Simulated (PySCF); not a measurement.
# Solver options tried on PN, part 2 of 2

PySCF 2.14.0; each run moves one setting of the base script, with the edits that it forces. Earlier steps stand in the parts before.

## (5) Smearing width 0.05 hartree

Run 3 changes smearing width: none → 0.05 hartree.

input.py reads:

```python
from pyscf import gto, scf

mol = gto.M(
    atom='P 0 0 0; N 0 0 1.548',
    basis='jorge-dzp',
    charge=0,
    spin=0,
    verbose=4,
)
mf = scf.RHF(mol)
mf = scf.addons.smearing_(mf, sigma=0.05, method='fermi')
mf.kernel()
mf.analyze()
print('orbital energies (hartree):', mf.mo_energy[..., max(0, mol.nelec[1]-3):mol.nelec[0]+3].round(4))
```

Command:

```bash
$ OMP_NUM_THREADS=1 python input.py
```

What it wrote:

```text
[... 20 set-up lines left out, the same as in an earlier log ...]
******** <class 'pyscf.scf.smearing.SmearingRHF'> ********
method = SmearingRHF
[... 14 set-up lines left out, the same as in an earlier log ...]
init E= -394.922178498592
    sigma = 0.05  Optimized mu = -0.179835042386  entropy = 1.98336473782
    Total E(T) = -394.986507096216  Free energy = -395.085675333107  E0 = -395.036091214661
cycle= 1 E= -394.986507096216  delta_E= -0.0643  |g|= 0.274  |ddm|= 1.61
    sigma = 0.05  Optimized mu = -0.19420132862  entropy = 0.664813721887
    Total E(T) = -395.084123437507  Free energy = -395.117364123601  E0 = -395.100743780554
cycle= 2 E= -395.084123437507  delta_E= -0.0976  |g|= 0.278  |ddm|= 0.545
    sigma = 0.05  Optimized mu = -0.203428141636  entropy = 0.511493807175
    Total E(T) = -395.114020307688  Free energy = -395.139594998047  E0 = -395.126807652868
cycle= 3 E= -395.114020307688  delta_E= -0.0299  |g|= 0.0438  |ddm|= 0.25
    sigma = 0.05  Optimized mu = -0.187607348614  entropy = 0.468139898476
    Total E(T) = -395.11749630065  Free energy = -395.140903295574  E0 = -395.129199798112
cycle= 4 E= -395.11749630065  delta_E= -0.00348  |g|= 0.0153  |ddm|= 0.0697
    sigma = 0.05  Optimized mu = -0.188964543124  entropy = 0.448670720989
    Total E(T) = -395.118709913367  Free energy = -395.141143449417  E0 = -395.129926681392
cycle= 5 E= -395.118709913367  delta_E= -0.00121  |g|= 0.00387  |ddm|= 0.0391
    sigma = 0.05  Optimized mu = -0.189604773545  entropy = 0.453694293368
    Total E(T) = -395.118481469136  Free energy = -395.141166183805  E0 = -395.12982382647
cycle= 6 E= -395.118481469136  delta_E= 0.000228  |g|= 0.00166  |ddm|= 0.0115
    sigma = 0.05  Optimized mu = -0.189524770047  entropy = 0.45307362662
    Total E(T) = -395.118516488236  Free energy = -395.141170169567  E0 = -395.129843328902
cycle= 7 E= -395.118516488236  delta_E= -3.5e-05  |g|= 0.00035  |ddm|= 0.00608
    sigma = 0.05  Optimized mu = -0.189519668879  entropy = 0.452594849942
    Total E(T) = -395.118540598375  Free energy = -395.141170340872  E0 = -395.129855469623
cycle= 8 E= -395.118540598375  delta_E= -2.41e-05  |g|= 5.02e-05  |ddm|= 0.00151
    sigma = 0.05  Optimized mu = -0.189531164902  entropy = 0.452672705258
    Total E(T) = -395.118536707293  Free energy = -395.141170342556  E0 = -395.129853524925
cycle= 9 E= -395.118536707293  delta_E= 3.89e-06  |g|= 2.97e-06  |ddm|= 0.000155
    sigma = 0.05  Optimized mu = -0.189530822787  entropy = 0.452666683893
    Total E(T) = -395.118537008373  Free energy = -395.141170342568  E0 = -395.129853675471
cycle= 10 E= -395.118537008373  delta_E= -3.01e-07  |g|= 2.58e-07  |ddm|= 1.43e-05
    sigma = 0.05  Optimized mu = -0.189530732167  entropy = 0.452666326141
    Total E(T) = -395.118537026262  Free energy = -395.141170342569  E0 = -395.129853684415
cycle= 11 E= -395.118537026262  delta_E= -1.79e-08  |g|= 7.54e-08  |ddm|= 1.6e-06
    sigma = 0.05  Optimized mu = -0.189530735604  entropy = 0.452666357255
    Total E(T) = -395.118537024705  Free energy = -395.141170342568  E0 = -395.129853683636
cycle= 12 E= -395.118537024705  delta_E= 1.56e-09  |g|= 1.66e-08  |ddm|= 1.76e-07
    sigma = 0.05  Optimized mu = -0.189530735765  entropy = 0.452666362504
    Total E(T) = -395.118537024443  Free energy = -395.141170342568  E0 = -395.129853683505
cycle= 13 E= -395.118537024443  delta_E= 2.62e-10  |g|= 7.45e-09  |ddm|= 4.39e-08
    sigma = 0.05  Optimized mu = -0.189530736264  entropy = 0.452666364028
    Total E(T) = -395.118537024367  Free energy = -395.141170342568  E0 = -395.129853683468
Extra cycle  E= -395.118537024367  delta_E= 7.57e-11  |g|= 7.99e-09  |ddm|= 2.24e-08
converged SCF energy = -395.118537024367
**** SCF Summaries ****
Total Energy =                        -395.118537024367015
One-electron Energy =                 -616.757121052643583
Two-electron Energy =                  185.744780961997492
Two-electron Coulomb Energy =          214.810628819804464
DFT Exchange-Correlation Energy =      -29.065847857806972
(Electronic) Entropy                     0.452666364028235
(Electronic) Zero Point Energy        -395.129853683467729
Free Energy =                         -395.141170342568444
**** MO energy ****
MO #1   energy= -79.9995126037609  occ= 2
MO #2   energy= -15.6356598047322  occ= 2
MO #3   energy= -7.54988407020637  occ= 2
MO #4   energy= -5.44127700196094  occ= 2
MO #5   energy= -5.44021648254802  occ= 2
MO #6   energy= -5.44021648254783  occ= 2
MO #7   energy= -1.12321841953224  occ= 2
MO #8   energy= -0.672819276177762 occ= 1.99987
MO #9   energy= -0.481744862709964 occ= 1.99422
MO #10  energy= -0.429302014528734 occ= 1.9836
MO #11  energy= -0.429302014528673 occ= 1.9836
MO #12  energy= 0.0429969814162588 occ= 0.0189317
MO #13  energy= 0.0429969814163863 occ= 0.0189317
MO #14  energy= 0.199943565200243  occ= 0.000827789
MO #15  energy= 0.433764217625395  occ= 7.71182e-06
MO #16  energy= 0.52973663478596   occ= 1.13123e-06
MO #17  energy= 0.529736634786012  occ= 1.13123e-06
MO #18  energy= 0.611642582333934  occ= 2.1985e-07
MO #19  energy= 0.645583918161413  occ= 1.11511e-07
MO #20  energy= 0.645583918161459  occ= 1.11511e-07
MO #21  energy= 0.664398340039067  occ= 7.65414e-08
MO #22  energy= 0.756905172272377  occ= 1.20335e-08
MO #23  energy= 0.756905172272474  occ= 1.20335e-08
MO #24  energy= 0.808749601334261  occ= 4.26655e-09
MO #25  energy= 0.808749601334421  occ= 4.26655e-09
MO #26  energy= 1.27389259153101   occ= 3.88952e-13
MO #27  energy= 1.40121910623621   occ= 3.04756e-14
MO #28  energy= 2.25275883554852   occ= 0
MO #29  energy= 2.25275883554861   occ= 0
MO #30  energy= 2.44502189314656   occ= 0
MO #31  energy= 2.44502189314658   occ= 0
MO #32  energy= 2.79135562938528   occ= 0
MO #33  energy= 3.30853005035809   occ= 0
MO #34  energy= 3.30853005035813   occ= 0
MO #35  energy= 3.4933323720803    occ= 0
MO #36  energy= 20.4456949782679   occ= 0
MO #37  energy= 26.3593308494942   occ= 0
MO #38  energy= 128.034094461831   occ= 0
MO #39  energy= 652.604387568245   occ= 0
 ** Mulliken pop on meta-lowdin orthogonal AOs  **
 ** Mulliken pop  **
pop of  0 P 1s            1.99992
pop of  0 P 2s            1.99646
pop of  0 P 3s            1.75274
pop of  0 P 4s            0.01351
pop of  0 P 5s            0.00202
pop of  0 P 6s            0.00166
pop of  0 P 7s            0.00009
pop of  0 P 2px           1.99995
pop of  0 P 2py           1.99995
pop of  0 P 2pz           1.99999
pop of  0 P 3px           0.90804
pop of  0 P 3py           0.90804
pop of  0 P 3pz           0.94841
pop of  0 P 4px           0.00052
pop of  0 P 4py           0.00052
pop of  0 P 4pz           0.01503
pop of  0 P 5px           0.00007
pop of  0 P 5py           0.00007
pop of  0 P 5pz           0.00387
pop of  0 P 3dxy          0.00000
pop of  0 P 3dyz          0.01756
pop of  0 P 3dz^2         0.00829
pop of  0 P 3dxz          0.01756
pop of  0 P 3dx2-y2       0.00000
pop of  1 N 1s            1.99999
pop of  1 N 2s            1.71002
pop of  1 N 3s            0.00451
pop of  1 N 4s            0.00023
pop of  1 N 2px           1.06708
pop of  1 N 2py           1.06708
pop of  1 N 2pz           1.52879
pop of  1 N 3px           0.00546
pop of  1 N 3py           0.00546
pop of  1 N 3pz           0.00152
pop of  1 N 3dxy          0.00000
pop of  1 N 3dyz          0.00385
pop of  1 N 3dz^2         0.00789
pop of  1 N 3dxz          0.00385
pop of  1 N 3dx2-y2       0.00000
 ** Mulliken atomic charges  **
charge of    0P =      0.40574
charge of    1N =     -0.40574
Dipole moment(X, Y, Z, Debye): -0.00000,  0.00000, -3.05910
orbital energies (hartree): [-0.4817 -0.4293 -0.4293  0.043   0.043   0.1999]
```

It took 0.72 s on 1 thread of Arm Neoverse V2, shared host.

Outcome: E(SCF) = -395.118537 Eh (+0.5122 eV from the base), 13 cycles, μ = 3.06 D.

The energy is that at the smeared occupations, without the entropy term.

## (6) Comparison

What follows sums up all 2 parts.

| run | E(SCF) (hartree) | from base (eV) | cycles | gap (eV) | SCF dipole (D) |
| --- | --- | --- | --- | --- | --- |
| base | -395.137361 | 0 | 9 | 12.96 | 3.10 |
| damping 0.8 | -395.137361 | 0.0000 | 15 | 12.96 | 3.10 |
| DIIS space 20 | -395.137361 | 0.0000 | 9 | 12.96 | 3.10 |
| smearing width 0.05 hartree | -395.118537 | +0.5122 | 13 | n/a | 3.06 |

Wall time on 1 thread of Arm Neoverse V2, shared host, start-up included: base 0.81 s; damping 0.8 0.79 s; DIIS space 20 0.76 s; smearing width 0.05 hartree 0.72 s.

Distance from each run's final energy (log10 hartree) by cycle:

| run | cycle 1 | cycle 2 | cycle 3 | cycle 5 | cycle 8 | cycle 12 |
| --- | --- | --- | --- | --- | --- | --- |
| base | -1.4 | -1.4 | -3.0 | -4.7 | -9.1 | done |
| damping 0.8 | -1.4 | -1.9 | -2.1 | -2.5 | -3.6 | -6.3 |
| DIIS space 20 | -1.4 | -1.4 | -3.0 | -4.7 | -9.1 | done |
| smearing width 0.05 hartree | -0.9 | -1.5 | -2.3 | -3.8 | -5.4 | -9.5 |

The SCF energy stays the same, to the digits that matter, with damping 0.8 or DIIS space 20. The base needs 9 cycles and the run with damping 0.8 needs 15. The cycles with DIIS space 20 repeat those of the base digit for digit, so the setting never acted.
